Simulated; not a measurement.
The molecule Cl2, closed-shell singlet (the spin of the measured ground state).

D_e counts from the fitted minimum to each atom's lowest state at the same level, without counterpoise. The singlet is restricted.

Correlated levels freeze the cores. CBS(a, b) extrapolates the correlation energy as X⁻³ and adds the Hartree–Fock energy of set b.

Run with an electronic-structure code.

```csv
level,bond energy D_e (eV)
B97M-V/def2-TZVPP,2.616
CCSD/aug-cc-pV(Q+d)Z,2.294
CCSD/def2-QZVPP,2.270
CCSD(T)/aug-cc-pV(T+d)Z,…
CCSD(T)/def2-TZVPP,2.299
CCSD(T)/aug-cc-pV(Q+d)Z,…
CCSD(T)/aug-cc-pV(5+d)Z,2.544
"CCSD(T)/CBS(def2-TZVPP, def2-QZVPP)",2.561
"CCSD(T)/CBS(aug-cc-pV(Q+d)Z, aug-cc-pV(5+d)Z)",2.593
```

Question: What belongs in the gaps?

Answer: 
- CCSD(T)/aug-cc-pV(T+d)Z, bond energy D_e (eV): 2.372
- CCSD(T)/aug-cc-pV(Q+d)Z, bond energy D_e (eV): 2.491
